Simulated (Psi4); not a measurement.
**UHF/aug-cc-pVDZ run of C2H3N2 (SMILES C=NC=[N])**

Aim: the vertical ionisation energy of C2H3N2 at UHF/aug-cc-pVDZ, from 2 runs. 

The results are computed with Psi4 1.11.

2 further runs of the same task are left out: 2 set aside as unsound or not needed.

## (1) The molecule

C2H3N2: 7 atoms, total charge 0, spin state doublet. SMILES: `C=NC=[N]`. The coordinates come from a GFN2-xTB relaxation.

Bond lengths: C1–N2 1.254 Å, N2–C3 1.397 Å, C3–N4 1.222 Å, C1–H5 1.081 Å, C1–H6 1.095 Å, C3–H7 1.113 Å. Angles: C1–N2–C3 122.0°, N2–C3–N4 129.0°, N2–C1–H5 117.6°, N2–C1–H6 125.4°, N2–C3–H7 113.1°, N4–C3–H7 117.9°, H5–C1–H6 117.0°.

## (2) Energy and gradient at UHF/aug-cc-pVDZ

The input, job.py:

```python
import psi4

psi4.set_memory('1600 MB')
psi4.set_num_threads(1)
psi4.core.set_output_file('c2h3n2.out', False)

molecule = psi4.geometry("""
0 2
C     -0.406480     1.078960     0.059060
N     -0.528610    -0.046190    -0.480980
C      0.308860    -1.117000    -0.158110
N      0.266900    -2.271830    -0.554750
H     -1.092100     1.857480    -0.244310
H      0.337290     1.340230     0.819160
H      1.114130    -0.841650     0.559940
symmetry c1
no_reorient
no_com
""")

psi4.set_options({
    'reference': 'uhf',
    'puream': True,
    'e_convergence': 1e-09,
    'd_convergence': 1e-08,
    'scf_type': 'pk',
    'maxiter': 200,
})

E = psi4.gradient('hf/aug-cc-pVDZ')
print('gradient / Eh bohr^-1')
print(E.np.round(6))
for k, v in sorted(psi4.core.scalar_variables().items()):
    print(f'{k:45s} {v:18.10f}')
```

On the command line:

```
$ python job.py
```

c2h3n2.out, shortened:

```text
[...]
  Running in c1 symmetry.
[...]
  Nuclear repulsion =   99.232590382461737
[...]
  Multiplicity = 2
[...]
  Nalpha       = 15
  Nbeta        = 14
[...]
    Number of basis functions: 119
[...]
   @UHF iter   1:  -186.17266831333257   -9.09820e-01   3.58855e-03 DIIS/ADIIS
[...]
   @UHF iter  24:  -186.33352095466344   -1.00613e-11   5.88335e-09 DIIS
[...]
   @S^2 Observed:                1.099030490E+00
[...]
    Orbital Energies [Eh]
    ---------------------
    Alpha Occupied:
       1A    -15.621283     2A    -15.611205     3A    -11.306607
       4A    -11.306499     5A     -1.320591     6A     -1.246820
       7A     -0.913676     8A     -0.786563     9A     -0.717644
      10A     -0.658346    11A     -0.588665    12A     -0.577679
      13A     -0.501529    14A     -0.478048    15A     -0.428679
    Alpha Virtual:
      16A      0.030108    17A      0.044474    18A      0.059565
      19A      0.062904    20A      0.096055    21A      0.096931
      22A      0.107946    23A      0.143882    24A      0.153464
      25A      0.153648    26A      0.164928    27A      0.192543
[...]
  @UHF Final Energy:  -186.33352095466344
   => Energetics <=
    Nuclear Repulsion Energy =             99.2325903824617370
    One-Electron Energy =                -447.8943386026443250
    Two-Electron Energy =                 162.3282272655191321
    Total Energy =                       -186.3335209546634417
  UHF NO Occupations:
  HONO-2 :   13  A 1.9616068
  HONO-1 :   14  A 1.8640406
[...]
 Multipole Moments:
 ------------------------------------------------------------------------------------
     Multipole            Electronic (a.u.)      Nuclear  (a.u.)        Total (a.u.)
 ------------------------------------------------------------------------------------
 L = 1.  Multiply by 2.5417464519 to convert [e a0] to [Debye]
 Dipole X            :          4.2412449           -3.8897556            0.3514894
 Dipole Y            :         27.9625312          -26.6419636            1.3205675
 Dipole Z            :         13.4348164          -12.6793442            0.7554722
 Magnitude           :                                                    1.5614678
[...]
  -Total Gradient:
     Atom            X                  Y                   Z
    ------   -----------------  -----------------  -----------------
       1       -0.007449840699    -0.016073109678    -0.012814202686
       2        0.017910940502     0.034169640337     0.027010753060
       3       -0.025195172381    -0.087351950382    -0.048185945124
       4        0.011268977061     0.058591700465     0.027711129503
       5        0.000316942432    -0.002438790917    -0.000588157460
       6       -0.000090869113     0.003827895392     0.001798715071
       7        0.003239022197     0.009274614782     0.005067707636
[...]
```

The script printed:

```text
gradient / Eh bohr^-1
[[-7.4500e-03 -1.6073e-02 -1.2814e-02]
 [ 1.7911e-02  3.4170e-02  2.7011e-02]
 [-2.5195e-02 -8.7352e-02 -4.8186e-02]
 [ 1.1269e-02  5.8592e-02  2.7711e-02]
 [ 3.1700e-04 -2.4390e-03 -5.8800e-04]
 [-9.1000e-05  3.8280e-03  1.7990e-03]
 [ 3.2390e-03  9.2750e-03  5.0680e-03]]
CURRENT ENERGY                                   -186.3335209547
CURRENT REFERENCE ENERGY                         -186.3335209547
DD SOLVATION ENERGY                                 0.0000000000
HF KINETIC ENERGY                                 186.3442233076
HF POTENTIAL ENERGY                              -372.6777442623
HF TOTAL ENERGY                                  -186.3335209547
HF VIRIAL RATIO                                     1.9999425668
NUCLEAR REPULSION ENERGY                           99.2325903825
ONE-ELECTRON ENERGY                              -447.8943386026
PCM POLARIZATION ENERGY                             0.0000000000
PE ENERGY                                           0.0000000000
SCF ITERATION ENERGY                             -186.3335209547
SCF ITERATIONS                                     24.0000000000
SCF TOTAL ENERGY                                 -186.3335209547
TWO-ELECTRON ENERGY                               162.3282272655
```

Wall time 19 s (1 thread of Intel Xeon Platinum 8488C (Sapphire Rapids), shared host); peak memory 0.58 GiB.

## (3) The singlet cation: the energy at HF/aug-cc-pVDZ

The input, c2h3n2.in:

```
memory 1600 mb

molecule mol {
  1 1
  C     -0.406480     1.078960     0.059060
  N     -0.528610    -0.046190    -0.480980
  C      0.308860    -1.117000    -0.158110
  N      0.266900    -2.271830    -0.554750
  H     -1.092100     1.857480    -0.244310
  H      0.337290     1.340230     0.819160
  H      1.114130    -0.841650     0.559940
  symmetry c1
}

set globals {
  puream        true
  e_convergence 1e-09
  d_convergence 1e-08
  scf_type      pk
}

E, wfn = energy("hf/aug-cc-pVDZ", return_wfn=True)
oeprop(wfn, "LOWDIN_CHARGES", "WIBERG_LOWDIN_INDICES", "DIPOLE", title="HF")
print_variables()
```

On the command line:

```
$ psi4 c2h3n2.in c2h3n2.out -n 1
```

c2h3n2.out, shortened:

```text
[...]
  Running in c1 symmetry.
[...]
  Nuclear repulsion =   99.232590382461737
[...]
  Multiplicity = 1
[...]
  Nalpha       = 14
  Nbeta        = 14
[...]
    Number of basis functions: 119
[...]
   @RHF iter   1:  -185.85111530788669   -5.88267e-01   2.64490e-03 DIIS/ADIIS
[...]
   @RHF iter  17:  -185.96019934361854   -3.78009e-11   9.49975e-09 DIIS
[...]
    Orbital Energies [Eh]
    ---------------------
    Doubly Occupied:
       1A    -16.001075     2A    -15.841865     3A    -11.632091
       4A    -11.560030     5A     -1.588900     6A     -1.489781
       7A     -1.160307     8A     -1.038187     9A     -0.948210
      10A     -0.918433    11A     -0.857313    12A     -0.848796
      13A     -0.708262    14A     -0.669766
[...]
  @RHF Final Energy:  -185.96019934361854
   => Energetics <=
    Nuclear Repulsion Energy =             99.2325903824617370
    One-Electron Energy =                -439.8595460418156335
    Two-Electron Energy =                 154.6667563157353413
    Total Energy =                       -185.9601993436185410
[...]
 Multipole Moments:
 ------------------------------------------------------------------------------------
     Multipole            Electronic (a.u.)      Nuclear  (a.u.)        Total (a.u.)
 ------------------------------------------------------------------------------------
 L = 1.  Multiply by 2.5417464519 to convert [e a0] to [Debye]
 Dipole X            :          0.2687999            0.5657956            0.8345955
 Dipole Y            :         -3.1243033            3.7731271            0.6488238
 Dipole Z            :         -0.8801907            1.8088278            0.9286371
 Magnitude           :                                                    1.4070852
[...]
```

Wall time 7.5 s (1 thread of Intel Xeon Platinum 8488C (Sapphire Rapids), shared host); peak memory 0.58 GiB.

## (4) What came out

Level: UHF/aug-cc-pVDZ.

| quantity | value |
| --- | --- |
| doublet C2H3N2: total energy | -186.33352 Eh |
| doublet C2H3N2: dipole moment | 3.97 D |
| doublet C2H3N2: HOMO energy (highest over α and β) | -11.27 eV |
| doublet C2H3N2: LUMO energy (lowest over α and β) | 0.80 eV |
| doublet C2H3N2: ⟨S²⟩ | 1.099 |
| doublet C2H3N2: largest force on an atom | 5.291 eV/Å |
| singlet cation: total energy | -185.96020 Eh |
| singlet cation: HOMO energy | -18.23 eV |
| singlet cation: LUMO energy | -7.49 eV |
| singlet cation: HOMO–LUMO gap | 10.74 eV |
| vertical ionisation energy (to the singlet cation) | 10.159 eV |

What this shows: Removing an electron at fixed nuclei costs 10.16 eV (234 kcal/mol). The largest force (doublet C2H3N2) is 5.29 eV/Å: the shape isn't a stationary point for this species at this level. Only the singlet of the ionised species was computed; a triplet could lie lower. ⟨S²⟩ (doublet C2H3N2) is 1.10 where a pure doublet has 0.75: the reference is spin-contaminated.
